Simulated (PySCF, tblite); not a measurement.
# C₄H₆ClN: dynamics, then NMR shifts and electronic excitations on frames

How do NMR shifts and electronic excitations of C₄H₆ClN (`[H]/N=C\C(C)=C\Cl`) change as the atoms move?

The runs use tblite 0.8.0 and PySCF 2.14.0, with density-fitted response routines of our own; the level of theory stands in each step. All values are computed, except where a source is named. Atoms count from 0, in the outputs and in this text.

### Step 1. The molecule as given

12 atoms, charge 0, multiplicity 1; geometry from: GFN2-xTB.

Bonds of the start (Å): C0–C1 1.50, C1–C2 1.47, C2–N3 1.26, C1–C4 1.34, C4–Cl5 1.71, C0–H6 1.09, C0–H7 1.09, C0–H8 1.09, C2–H9 1.09, N3–H10 1.02, C4–H11 1.08.

### Step 2. Dynamics with GFN2-xTB

What the job is given:

```
{"job": {"kind": "md", "xc": "GFN2-xTB", "basis": "xTB", "temperature": 300, "steps": 2000, "every": 50, "frames": 5}, "charge": 0, "multiplicity": 1}
C      0.795702    -0.929695    -0.437945
C      0.080443     0.291484     0.048744
C     -1.342277     0.169292     0.392616
N     -2.075209    -0.851886     0.332790
C      0.655203     1.488619     0.189950
Cl     2.299552     1.826482    -0.160742
H      0.321319    -1.305743    -1.344444
H      1.835811    -0.707559    -0.655509
H      0.755910    -1.713591     0.318446
H     -1.820911     1.079895     0.743377
H     -1.615581    -1.699447     0.002406
H      0.111235     2.351465     0.544283
```

With the program's defaults for keys left out, this is: GFN2-xTB Langevin dynamics, gas phase.

On the command line:

```bash
$ OMP_NUM_THREADS=1 python probes_run.py task.json out
```

The driver reads the jobs from task.json and runs them one after another.

Output:

```text
t/fs     T/K      E/eV
    0.0   261.5   -518.13621
   25.0   194.2   -517.88652
   50.0   308.6   -517.81941
   75.0   198.4   -517.74896
  100.0   213.4   -517.80412
  125.0   250.1   -517.82629
  150.0   195.7   -517.87848
  175.0   206.5   -517.87381
  200.0   201.1   -517.78441
  225.0   253.7   -517.73275
  250.0   326.2   -517.80245
  275.0   240.4   -517.79326
  300.0   363.4   -517.85578
  325.0   156.6   -517.59390
  350.0   231.4   -517.70143
  375.0   271.7   -517.81911
  400.0   362.0   -517.79835
  425.0   217.9   -517.83359
  450.0   316.3   -517.89680
  475.0   266.1   -517.75464
  500.0   285.4   -517.74276
  525.0   273.1   -517.84629
  550.0   305.7   -517.92775
  575.0   305.4   -517.76001
  600.0   300.9   -517.65123
  625.0   388.2   -517.89308
  650.0   218.7   -517.77293
  675.0   223.7   -517.68155
  700.0   239.2   -517.82939
  725.0   236.6   -517.83688
  750.0   184.9   -517.85216
  775.0   137.2   -517.73478
  800.0   280.7   -517.87044
  825.0   258.3   -517.86518
  850.0   303.5   -517.86522
  875.0   193.5   -517.60907
  900.0   281.1   -517.83409
  925.0   368.5   -517.91222
  950.0   274.8   -517.65849
  975.0   235.2   -517.73882
 1000.0   245.2   -517.59501
```

Distance from the start (root mean square after alignment): 0 fs 0.00 Å, 200 fs 0.22 Å, 400 fs 0.33 Å, 600 fs 1.01 Å, 800 fs 0.84 Å, 1000 fs 0.75 Å.

Positions (Å) and forces (eV/Å) at 1000 fs:

```xyz
12

C     0.248   -1.363   -0.038    0.050    0.409    1.100
C    -0.305   -0.121    0.593   -0.183    0.040    0.981
C    -1.212   -0.280    1.752   -0.313   -1.883   -0.636
N    -1.520   -1.433    2.208   -1.028    2.885    1.129
C    -0.068    1.130    0.241   -0.139    1.829    0.845
Cl    0.900    1.762   -0.988    0.526   -0.221   -0.782
H     0.402   -2.105    0.786   -0.025    0.312   -0.852
H    -0.578   -1.698   -0.691    1.197   -0.197   -0.256
H     1.258   -1.083   -0.389   -0.866   -0.595   -0.717
H    -1.764    0.579    2.084    0.023    0.136    0.249
H    -0.977   -2.148    1.837    0.901   -1.754   -0.737
H    -0.422    2.000    0.843   -0.143   -0.962   -0.324
```

### Step 3. Shielding tensors: 250 fs, PBE0/pcSseg-1

What the job is given:

```
{"job": {"kind": "nmr", "xc": "PBE0", "basis": "pcSseg-1", "pop": false}, "charge": 0, "multiplicity": 1}
C      0.035800    -0.407900    -0.698400
C     -0.265500     0.620700     0.299800
C     -1.445100     0.604500     1.087400
N     -2.490300    -0.112100     0.901500
C      0.628600     1.594800     0.461800
Cl     2.068000     1.674900    -0.490400
H     -0.365800    -0.219700    -1.685600
H      1.071900    -0.527000    -0.955600
H     -0.260600    -1.434900    -0.440700
H     -1.510700     1.281700     1.950300
H     -2.420000    -0.743700     0.093700
H      0.705600     2.359300     1.257900
```

Level: GIAO PBE0/pcSseg-1 NMR shielding, non-relativistic, gas phase.

Output:

```text
coarse grid: 10752 points
cycle   1  E = -670.4057777108  dE =  8.404e-01  |g| = 4.471e-01  |ddm| = 3.251e+00
cycle   2  E = -670.3014601748  dE =  1.043e-01  |g| = 7.954e-01  |ddm| = 1.532e+00
cycle   3  E = -670.4546382354  dE = -1.532e-01  |g| = 1.131e-01  |ddm| = 1.078e+00
cycle   4  E = -670.4576862635  dE = -3.048e-03  |g| = 3.772e-02  |ddm| = 1.423e-01
cycle   5  E = -670.4579986756  dE = -3.124e-04  |g| = 1.306e-02  |ddm| = 5.571e-02
cycle   6  E = -670.4580374897  dE = -3.881e-05  |g| = 4.565e-03  |ddm| = 1.711e-02
cycle   7  E = -670.4580419556  dE = -4.466e-06  |g| = 1.381e-03  |ddm| = 4.477e-03
final grid: 99808 points
cycle   8  E = -670.4902135018  dE = -3.050e-05  |g| = 7.571e-03  |ddm| = 3.387e-02
cycle   9  E = -670.4902075122  dE =  5.990e-06  |g| = 9.053e-03  |ddm| = 1.521e-02
cycle  10  E = -670.4902264542  dE = -1.894e-05  |g| = 1.465e-03  |ddm| = 8.732e-03
cycle  11  E = -670.4902268766  dE = -4.225e-07  |g| = 4.663e-04  |ddm| = 1.533e-03
cycle  12  E = -670.4902269238  dE = -4.718e-08  |g| = 1.175e-04  |ddm| = 6.047e-04
cycle  13  E = -670.4902269266  dE = -2.780e-09  |g| = 4.943e-05  |ddm| = 1.687e-04
cycle  14  E = -670.4902269271  dE = -5.480e-10  |g| = 1.674e-05  |ddm| = 6.364e-05
converged SCF energy = -670.4902269271

GIAO shielding tensors (ppm)
atom      isotropic    diamagn.    paramagn.     s11        s22        s33       span
  0 C      177.626     247.823     -70.197    165.523    176.164    191.191     25.668
  1 C       51.675     258.864    -207.189    -51.716     54.283    152.459    204.175
  2 C       15.036     245.222    -230.186   -102.468     26.243    121.333    223.801
  3 N     -104.021     324.459    -428.480   -445.510   -116.005    249.453    694.963
  4 C       40.100     250.779    -210.679    -43.906     48.898    115.307    159.213
  5 Cl     691.478    1147.217    -455.739    504.423    721.092    848.919    344.496
  6 H       30.341      29.860       0.480     26.191     27.280     37.551     11.360
  7 H       29.288      30.492      -1.205     23.040     31.005     33.818     10.778
  8 H       30.030      30.713      -0.683     25.266     28.001     36.824     11.558
  9 H       23.166      27.570      -4.404     20.855     21.866     26.777      5.922
 10 H       20.527      34.953     -14.426      9.541     23.431     28.608     19.067
 11 H       24.460      29.389      -4.928     19.789     24.970     28.622      8.833
```

Run time: 8.9 s. Hardware: 1 thread of AMD EPYC 9B45, shared host; peak memory 0.68 GiB.

Shifts follow as δ = σ(reference) − σ, with reference shieldings (ppm) from runs at the same level and on the same kind of geometry: 1H TMS 31.72, 13C TMS 186.9, 15N NH3 267.7, 35Cl HCl 950. The references are single molecules in the gas phase, so shifts against H2O, NH3, PH3, H3PO4 or CFCl3 are not on the usual liquid scales and can be off by tens of ppm. Each atom is listed at this fixed geometry, with no averaging over motion; a spectrum would average atoms that exchange fast.

| atoms | environment | σ (ppm) | δ (ppm) |
| --- | --- | --- | --- |
| C2 | carbon bonded to C, N, H | 15.0 | 171.9 |
| C4 | carbon bonded to C, Cl, H | 40.1 | 146.8 |
| C1 | carbon bonded to 3 C | 51.7 | 135.2 |
| C0 | carbon bonded to C, 3 H | 177.6 | 9.3 |
| H10 | hydrogen on a nitrogen bonded to C | 20.53 | 11.19 |
| H9 | hydrogen on a carbon bonded to C, N | 23.17 | 8.55 |
| H11 | hydrogen on a carbon bonded to C, Cl | 24.46 | 7.26 |
| H7 | hydrogen on a carbon bonded to C | 29.29 | 2.43 |
| H8 | hydrogen on a carbon bonded to C | 30.03 | 1.69 |
| H6 | hydrogen on a carbon bonded to C | 30.34 | 1.38 |
| N3 | nitrogen bonded to C, H | -104.0 | 371.7 |
| Cl5 | chlorine bonded to C | 691 | 258 |

Orbitals, density, ELF and potential are computed afterwards from the orbital file.

Frontier orbitals at PBE0/pcSseg-1, with the share of their density that lies nearest to each atom:

| orbital | energy (eV) | lies on |
| --- | --- | --- |
| HOMO | -7.42 | C1, C4 about 22 % each; Cl5 22 %; N3 19 % |
| LUMO | -1.63 | C4 27 %; N3 22 %; C1, C2 about 15 % each |

ELF in a plane through or near 9 of the atoms.

Ten even steps from ' ' (0.00) to '@' (1.00):
```
                                                        
                                                        
                                                        
                  --**%%==      ==##**::                
                  %%@@@@@@..  ::@@@@@@##                
                  ##@@@@@@::  ++@@@@@@##                
        ::++**--  ++@@@@%%..  --@@@@@@==  --====..      
        **%%@@%%++==----++--::==----**--==##%%##==..    
      ..##@@@@##..%%++::%%**::%%==..**%%==**@@%%++..    
        ++##%%**::##**==%%::%%==##==##++##==++%%==..    
        ..::++%%@@##::..==##****::..==##--::****::      
          ..++@@@@%%::  ==%%%%##--  ..%%@@%%%%++..      
          ..++@@%%::  --**::##::@@##::..****++::        
              ::      **##**==**@@@@**    ::..          
                    ..++++==--==##@@##                  
                      ....      ..::..                  
                                                        
                                                        
                                                        
                                                        
```
The map spans 10.8 Å across and 9.3 Å up, centred on the molecule. Atoms in the plane (x, y in Å): C0 (0.2, -1.2), C1 (0.1, 0.3), C2 (-1.1, 0.9), N3 (-2.3, 0.5), C4 (1.3, 0.9), Cl5 (2.8, 0.1), H9 (-1.1, 2.0), H10 (-2.3, -0.6), H11 (1.5, 2.0).

log10 of the density (e/Å³) in the same plane.

Ten even steps from ' ' (-4.0) to '@' (2.1):
```
                                                        
                                                        
                ....::::::........::....                
              ..::--------::::::------::..              
            ..::--====++==------==++====::....          
        ..::----==++****++====++******++------::::..    
      ..----====++++******++==++**##**++======----::..  
      ::--==++********##****++**####**++++++++==--::::  
    ..::==++**##%%##################****####**++==--::..
    ..::==++**##%%##******##@@##********%%%%##**==--::..
      ::--==++**##**++++****##**++++++**####**++==--::  
      ..::====****++++==++**##**++++++********++--::::  
        ..----========++**##@@##**++++==++====----....  
          ::::------==++**********++++==------::::..    
            ....::----==++++++++++++==--::::::..        
                ..::::----======------::..              
                  ....::::::::::::::....                
                      ..............                    
                                                        
                                                        
```
The map spans 10.8 Å across and 9.3 Å up, centred on the molecule. Atoms in the plane (x, y in Å): C0 (0.2, -1.2), C1 (0.1, 0.3), C2 (-1.1, 0.9), N3 (-2.3, 0.5), C4 (1.3, 0.9), Cl5 (2.8, 0.1), H9 (-1.1, 2.0), H10 (-2.3, -0.6), H11 (1.5, 2.0).

On the surface of density 0.002 e/bohr³ the electrostatic potential runs from -1.85 V near N3 to 1.40 V near H11.

### Step 4. Ultraviolet spectrum: 250 fs, PBE0/def2-SVPD

The job, as its differences from that of step 3:

```diff
@@ -1,2 +1,2 @@
-{"job": {"kind": "nmr", "xc": "PBE0", "basis": "pcSseg-1", "pop": false}, "charge": 0, "multiplicity": 1}
+{"job": {"kind": "uv", "xc": "PBE0", "basis": "def2-SVPD", "nstates": 5, "ntriplets": 0}, "charge": 0, "multiplicity": 1}
 C      0.035800    -0.407900    -0.698400
```

Method: TDDFT PBE0/def2-SVPD, vertical, gas phase, core orbitals frozen in the response.

Output:

```text
coarse grid: 10752 points
cycle   1  E = -670.1364381338  dE =  7.853e-01  |g| = 4.270e-01  |ddm| = 6.304e+00
cycle   2  E = -670.0323502572  dE =  1.041e-01  |g| = 7.780e-01  |ddm| = 3.659e+00
cycle   3  E = -670.1828504149  dE = -1.505e-01  |g| = 1.061e-01  |ddm| = 2.816e+00
cycle   4  E = -670.1856351218  dE = -2.785e-03  |g| = 3.542e-02  |ddm| = 2.649e-01
cycle   5  E = -670.1859217468  dE = -2.866e-04  |g| = 1.258e-02  |ddm| = 1.250e-01
cycle   6  E = -670.1859600283  dE = -3.828e-05  |g| = 4.206e-03  |ddm| = 3.369e-02
cycle   7  E = -670.1859640954  dE = -4.067e-06  |g| = 1.152e-03  |ddm| = 9.685e-03
final grid: 99808 points
cycle   8  E = -670.2578400031  dE = -2.968e-05  |g| = 6.922e-03  |ddm| = 1.192e-01
cycle   9  E = -670.2578340911  dE =  5.912e-06  |g| = 8.605e-03  |ddm| = 5.048e-02
cycle  10  E = -670.2578519713  dE = -1.788e-05  |g| = 1.292e-03  |ddm| = 2.780e-02
cycle  11  E = -670.2578523526  dE = -3.813e-07  |g| = 3.591e-04  |ddm| = 2.863e-03
cycle  12  E = -670.2578523806  dE = -2.802e-08  |g| = 1.173e-04  |ddm| = 1.160e-03
cycle  13  E = -670.2578523836  dE = -2.966e-09  |g| = 4.790e-05  |ddm| = 3.966e-04
cycle  14  E = -670.2578523842  dE = -5.655e-10  |g| = 1.551e-05  |ddm| = 1.324e-04
converged SCF energy = -670.2578523842

Static polarisability (au): isotropic 74.806, principal 47.460 66.456 110.503

Singlet excitations
state   eV       nm        f      main configurations
  1   4.4035    281.6   0.00278   H-1->L 0.97
  2   5.4966    225.6   0.50320   H->L 0.94
  3   6.1355    202.1   0.00179   H-2->L 0.98
  4   6.6005    187.8   0.00975   H->L+1 0.83, H->L+2 0.11
  5   6.9625    178.1   0.00493   H->L+2 0.87, H->L+1 0.11
```

Run time: 11 s. Hardware: 1 thread of AMD EPYC 9B45, shared host; peak memory 0.76 GiB.

Frontier orbitals and where they lie:

| orbital | eV | atoms |
| --- | --- | --- |
| HOMO−3 | -9.90 | N3 31 %, C2 28 %, Cl5 15 % |
| HOMO−2 | -9.22 | Cl5 74 %, C4 9 %, C0 6 % |
| HOMO−1 | -7.80 | N3 64 %, C2 14 %, H10 8 % |
| HOMO | -7.46 | C4 23 %, Cl5 22 %, C1 21 % |
| LUMO | -1.71 | C4 26 %, N3 23 %, C2 17 % |
| LUMO+1 | 0.48 | Cl5 45 %, C4 15 %, C0 10 % |
| LUMO+2 | 0.71 | Cl5 30 %, C4 16 %, H11 14 % |

With each of the 5 states as a Gaussian band of 0.4 eV half-width at 1/e, the curve within the window shown has maxima at 226 nm (ε 20,000), 187 nm (ε 520) L/(mol cm). Beyond the last state computed it falls off for lack of states. The curve at chosen wavelengths:

nm, ε (L/mol/cm) and a bar:
```
      171        139 
      177        331 
      183        489 #
      190        499 #
      196        580 #
      202       1640 ##
      208       5149 ########
      214      11449 #################
      221      18616 ############################
      227      20280 ##############################
      233      17047 #########################
      239      11487 #################
      245       6416 #########
      252       2674 ####
      258       1118 ##
      264        456 #
      270        218 
      276        146 
      283        121 
      289        107 
      295         89 
      301         69 
      307         50 
      314         32 
      320         20 
      326         12
```

Leading natural transition orbitals of singlet state 2: the hole lies on Cl5 33 %; C1, C4 about 20 % each; N3 13 %; the particle on C2, C4 about 21 % each; N3 23 %; C1 12 %.

Leading natural transition orbitals of singlet state 1: the hole lies on N3 66 %; H10 13 %; H9 7 %; the particle on N3 25 %; C2, C4 about 22 % each; C1 11 %.

Ground-state properties from the same run:

| property | computed |
| --- | --- |
| dipole moment (D) | 1.60 |
| polarisability (Å³) | 11.09 |
| HOMO–LUMO gap (eV) | 5.74 |
| −ε(HOMO) (eV) | 7.46 |

### Step 5. Nuclear shieldings: 425 fs, PBE0/pcSseg-1

What the job is given:

```
{"job": {"kind": "nmr", "xc": "PBE0", "basis": "pcSseg-1", "pop": false}, "charge": 0, "multiplicity": 1}
C     -0.427600    -0.306600    -0.854500
C     -0.321800     0.314600     0.538600
C     -1.262600    -0.000800     1.584000
N     -2.334800    -0.722400     1.559700
C      0.611700     1.291700     0.659800
Cl     1.740700     1.764200    -0.533700
H     -1.350400    -0.957900    -0.835600
H     -0.575800     0.458000    -1.628300
H      0.414600    -0.940200    -1.070600
H     -1.099300     0.500500     2.592200
H     -2.525000    -1.165200     0.682400
H      0.728800     1.830300     1.543700
```

With the program's defaults for keys left out, this is: GIAO PBE0/pcSseg-1 NMR shielding, non-relativistic, gas phase.

Output:

```text
coarse grid: 10752 points
cycle   1  E = -670.4097948500  dE =  7.029e-01  |g| = 4.321e-01  |ddm| = 3.229e+00
cycle   2  E = -670.3035394886  dE =  1.063e-01  |g| = 7.908e-01  |ddm| = 1.466e+00
cycle   3  E = -670.4547678546  dE = -1.512e-01  |g| = 1.084e-01  |ddm| = 1.042e+00
cycle   4  E = -670.4575994448  dE = -2.832e-03  |g| = 3.653e-02  |ddm| = 1.323e-01
cycle   5  E = -670.4579174785  dE = -3.180e-04  |g| = 9.715e-03  |ddm| = 4.758e-02
cycle   6  E = -670.4579394603  dE = -2.198e-05  |g| = 3.074e-03  |ddm| = 1.336e-02
cycle   7  E = -670.4579411982  dE = -1.738e-06  |g| = 1.466e-03  |ddm| = 3.789e-03
final grid: 99808 points
cycle   8  E = -670.4905227516  dE = -2.762e-05  |g| = 7.191e-03  |ddm| = 2.902e-02
cycle   9  E = -670.4905172129  dE =  5.539e-06  |g| = 8.625e-03  |ddm| = 1.331e-02
cycle  10  E = -670.4905338277  dE = -1.661e-05  |g| = 1.720e-03  |ddm| = 7.736e-03
cycle  11  E = -670.4905344634  dE = -6.357e-07  |g| = 4.499e-04  |ddm| = 1.696e-03
cycle  12  E = -670.4905345100  dE = -4.656e-08  |g| = 1.038e-04  |ddm| = 5.751e-04
cycle  13  E = -670.4905345120  dE = -1.991e-09  |g| = 5.268e-05  |ddm| = 1.558e-04
cycle  14  E = -670.4905345126  dE = -6.239e-10  |g| = 1.644e-05  |ddm| = 6.589e-05
converged SCF energy = -670.4905345126

GIAO shielding tensors (ppm)
atom      isotropic    diamagn.    paramagn.     s11        s22        s33       span
  0 C      171.767     246.807     -75.039    155.321    177.843    182.138     26.817
  1 C       43.738     259.914    -216.176    -67.757     48.817    150.154    217.912
  2 C       13.615     246.367    -232.752    -99.459     24.234    116.071    215.530
  3 N      -95.687     323.208    -418.895   -434.790   -120.273    268.001    702.791
  4 C       35.043     250.975    -215.931    -63.565     48.924    119.770    183.335
  5 Cl     712.191    1147.236    -435.045    525.218    801.517    809.838    284.620
  6 H       28.801      31.213      -2.412     23.739     28.043     34.621     10.883
  7 H       29.656      29.394       0.262     24.535     29.387     35.046     10.511
  8 H       30.194      30.072       0.122     25.393     28.813     36.376     10.983
  9 H       22.640      26.499      -3.859     19.767     22.155     25.998      6.231
 10 H       20.277      36.279     -16.002      8.631     23.471     28.729     20.098
 11 H       25.762      31.803      -6.040     21.736     26.468     29.082      7.346
```

Run time: 6.3 s. Hardware: 1 thread of AMD EPYC 9B45, shared host; peak memory 0.74 GiB.

This run: δ C2 173.3, C4 151.9, C1 143.2, C0 15.2, H10 11.44, H9 9.08 ppm.

### Step 6. TDDFT and polarisability: 425 fs, PBE0/def2-SVPD

The job, as its differences from that of step 5:

```diff
@@ -1,2 +1,2 @@
-{"job": {"kind": "nmr", "xc": "PBE0", "basis": "pcSseg-1", "pop": false}, "charge": 0, "multiplicity": 1}
+{"job": {"kind": "uv", "xc": "PBE0", "basis": "def2-SVPD", "nstates": 5, "ntriplets": 0}, "charge": 0, "multiplicity": 1}
 C     -0.427600    -0.306600    -0.854500
```

Level: TDDFT PBE0/def2-SVPD, vertical, gas phase, core orbitals frozen in the response.

Output:

```text
coarse grid: 10752 points
cycle   1  E = -670.1408554454  dE =  6.481e-01  |g| = 4.126e-01  |ddm| = 6.465e+00
cycle   2  E = -670.0354967646  dE =  1.054e-01  |g| = 7.732e-01  |ddm| = 3.884e+00
cycle   3  E = -670.1836632619  dE = -1.482e-01  |g| = 1.006e-01  |ddm| = 2.980e+00
cycle   4  E = -670.1861824864  dE = -2.519e-03  |g| = 3.450e-02  |ddm| = 2.447e-01
cycle   5  E = -670.1864790087  dE = -2.965e-04  |g| = 9.199e-03  |ddm| = 1.137e-01
cycle   6  E = -670.1865007117  dE = -2.170e-05  |g| = 2.274e-03  |ddm| = 2.725e-02
cycle   7  E = -670.1865018007  dE = -1.089e-06  |g| = 1.077e-03  |ddm| = 5.778e-03
final grid: 99808 points
cycle   8  E = -670.2586274651  dE = -2.454e-05  |g| = 6.290e-03  |ddm| = 1.066e-01
cycle   9  E = -670.2586235278  dE =  3.937e-06  |g| = 7.627e-03  |ddm| = 4.698e-02
cycle  10  E = -670.2586371289  dE = -1.360e-05  |g| = 1.435e-03  |ddm| = 2.502e-02
cycle  11  E = -670.2586376093  dE = -4.804e-07  |g| = 3.341e-04  |ddm| = 3.332e-03
cycle  12  E = -670.2586376351  dE = -2.583e-08  |g| = 9.183e-05  |ddm| = 1.009e-03
cycle  13  E = -670.2586376367  dE = -1.557e-09  |g| = 4.990e-05  |ddm| = 3.289e-04
cycle  14  E = -670.2586376373  dE = -6.162e-10  |g| = 1.468e-05  |ddm| = 1.338e-04
converged SCF energy = -670.2586376373

Static polarisability (au): isotropic 76.335, principal 47.784 66.402 114.819

Singlet excitations
state   eV       nm        f      main configurations
  1   4.3280    286.5   0.00309   H-1->L 0.97
  2   5.3827    230.3   0.52548   H->L 0.94
  3   6.1118    202.9   0.00008   H-2->L 0.98
  4   6.6107    187.6   0.01381   H->L+1 0.81, H->L+2 0.13
  5   6.9281    179.0   0.00282   H->L+2 0.83, H->L+1 0.14
```

Wall time 8.6 s (1 thread of AMD EPYC 9B45, shared host); peak memory 0.76 GiB.

Key values: HOMO -7.43 eV, LUMO -1.86 eV; lowest singlet 4.33 eV.

(Part 1 of 2 ends here.)
